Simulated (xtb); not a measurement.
C$_{4}$H$_{7}$, quartet, at a GFN2-xTB geometry of the parent state (a state made from the parent by changing its charge; the spin is typed, not shown lowest); GFN2-xTB in xtb 6.7.1.

xtb was given this input:
```
$ xtb mol.xyz --gfn 2 --chrg 0 --uhf 3 --json

# file mol.xyz
11

C      0.00517132     1.09925244    -0.34269289
C     -0.00709196    -1.01871233    -0.00830742
C     -1.07652487     0.07011928     0.08516265
C      1.07848492     0.05524076     0.06995662
H      0.01625217     1.98354431     0.36244730
H     -0.01744288    -1.52642944    -0.97846478
H     -0.00686701    -1.79084704     0.77907723
H     -1.49140270     0.13217959     1.11834808
H     -1.94429847    -0.05926635    -0.58796451
H      1.50871792     0.11146630     1.09717884
H      1.93480455    -0.08604828    -0.61533597
```

What the program printed (banner, timings and long lists left out):

```
   ID    Z sym.   atoms
    1    6 C      1-4
    2    1 H      5-11

           -------------------------------------------------
          |                Calculation Setup                |
           -------------------------------------------------

           -------------------------------------------------
          |                 G F N 2 - x T B                 |
           -------------------------------------------------

          ...................................................
          :                      SETUP                      :
          :.................................................:
          :  # basis functions                  23          :
          :  # atomic orbitals                  23          :
          :  # shells                           15          :
          :  # electrons                        23          :
          :  max. iterations                   250          :
          :  Hamiltonian                  GFN2-xTB          :
          :  restarted?                      false          :
          :  GBSA solvation                  false          :
          :  PC potential                    false          :
          :  electronic temp.          300.0000000     K    :
          :  accuracy                    1.0000000          :
          :  -> integral cutoff          0.2500000E+02      :
          :  -> integral neglect         0.1000000E-07      :
          :  -> SCF convergence          0.1000000E-05 Eh   :
          :  -> wf. convergence          0.1000000E-03 e    :
          :  Broyden damping             0.4000000          :
          :  net charge                          0          :
          :  unpaired electrons                  3          :
          ...................................................

 iter      E             dE          RMSdq      gap      omega  full diag
   1    -11.6872355 -0.116872E+02  0.321E+00    0.02       0.0  T
   2    -11.6976274 -0.103919E-01  0.235E+00    0.11       1.0  T
   3    -11.6912698  0.635759E-02  0.203E+00    0.09       1.0  T
   4    -11.7075020 -0.162322E-01  0.744E-01    0.06       1.0  T
   5    -11.7079928 -0.490793E-03  0.463E-01    0.05       1.0  T
   6    -11.7086341 -0.641357E-03  0.638E-02    0.03       1.0  T
   7    -11.7086409 -0.671866E-05  0.225E-02    0.03       1.3  T
   8    -11.7086405  0.332584E-06  0.136E-02    0.03       2.2  T
   9    -11.7086397  0.802071E-06  0.157E-02    0.03       1.9  T
[...]
         :: total energy             -11.557184286306 Eh    ::
[...]
     8   1 H        0.921     0.028     2.617     2.530
     9   1 H        0.922     0.035     2.511     2.478
    10   1 H        0.921     0.028     2.617     2.530
    11   1 H        0.922     0.035     2.511     2.478

 Mol. C6AA /au·bohr⁶  :        919.362808
 Mol. C8AA /au·bohr⁸  :      20301.922451
 Mol. α(0) /au        :         45.914706

Wiberg/Mayer (AO) data.
largest (>0.10) Wiberg bond orders for each atom

 ---------------------------------------------------------------------------
     #   Z sym  total        # sym  WBO       # sym  WBO       # sym  WBO
 ---------------------------------------------------------------------------
     1   6 C    2.656 --     5 H    0.793     4 C    0.773     3 C    0.773
                             2 C    0.149
     2   6 C    3.733 --     6 H    0.933     7 H    0.927     3 C    0.837
                             4 C    0.837     1 C    0.149
     3   6 C    3.623 --     9 H    0.945     8 H    0.893     2 C    0.837
                             1 C    0.773
     4   6 C    3.623 --    11 H    0.945    10 H    0.893     2 C    0.837
                             1 C    0.773
     5   1 H    0.937 --     1 C    0.793
     6   1 H    0.992 --     2 C    0.933
     7   1 H    0.984 --     2 C    0.927
     8   1 H    0.971 --     3 C    0.893
     9   1 H    0.988 --     3 C    0.945
    10   1 H    0.971 --     4 C    0.893
    11   1 H    0.988 --     4 C    0.945
 ---------------------------------------------------------------------------

Topologies differ in total number of bonds
Writing topology from bond orders to xtbtopo.mol

molecular dipole:
                 x           y           z       tot (Debye)
 q only:        0.001      -0.001       0.103
   full:        0.000      -0.227       0.257       0.871
molecular quadrupole (traceless):
                xx          xy          yy          xz          yz          zz
 q only:       -0.227       0.014       0.823       0.004       0.927      -0.596
  q+dip:       -1.533       0.036       1.319       0.028       2.323       0.213
   full:       -1.089       0.031       1.342       0.020       2.051      -0.253

           -------------------------------------------------
          | TOTAL ENERGY              -11.557184286306 Eh   |
          | GRADIENT NORM               0.310606587080 Eh/α |
          | HOMO-LUMO GAP               0.032833683335 eV   |
           -------------------------------------------------

normal termination of xtb
```
